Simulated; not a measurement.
Born–Oppenheimer molecular dynamics of BH₄NO (7 atoms, charge 0, multiplicity 1). It starts from a relaxed structure.

The calculation used RKS PBE-D4/def2-SVP.

- ensemble: NVT, Langevin thermostat
- time step: 0.5 fs
- steps asked: 250
- set temperature: 300 K
- friction: 0.005 /fs
- seed: 134588

First frame:

```xyz
7
Properties=species:S:1:pos:R:3
B 0.015 -0.046 0.034
N -0.025 -0.044 1.448
H -0.845 -0.266 2.014
H 0.798 0.186 2.003
H 1.057 0.235 -0.531
O -1.057 -0.345 -0.776
H -1.865 -0.566 -0.279
```

**Question.** What does the run give?

**Answer.** All steps were run.

```yaml
steps_done: 250
time_covered: 125 fs
mean_temperature_over_the_second_half: 225 K
spread_of_the_potential_energy_over_the_second_half: 6.9 meV per atom
mean_potential_energy_of_the_second_half_above_the_start: 19.8 meV per atom
```

The mean temperature of the second half is 25 % below the set value. A run of 0.12 ps of so small a system gives no equilibrium averages.

**Question.** What happens to the structure?

**Answer.** The same pairs are bonded in the first frame and the last. Pairs count as bonded within 1.25 times the sum of covalent radii (0.12 Å more for H–H). The details hang on the random start.

**Question.** How do temperature and energy run in time?

**Answer.** 
| time (fs) | T (K) | potential energy less start (eV) |
| --- | --- | --- |
| 0 | 257 | 0.000 |
| 10 | 148 | 0.120 |
| 20 | 90 | 0.166 |
| 30 | 188 | 0.124 |
| 40 | 258 | 0.080 |
| 50 | 146 | 0.180 |
| 60 | 163 | 0.163 |
| 70 | 260 | 0.065 |
| 80 | 204 | 0.142 |
| 90 | 200 | 0.157 |
| 100 | 173 | 0.179 |
| 110 | 383 | 0.081 |
| 120 | 186 | 0.177 |

Run time: 2.4 min on 1 thread of Intel(R) Xeon(R) 6975P-C (Granite Rapids), with other jobs on the host, peak memory 0.12 GiB.
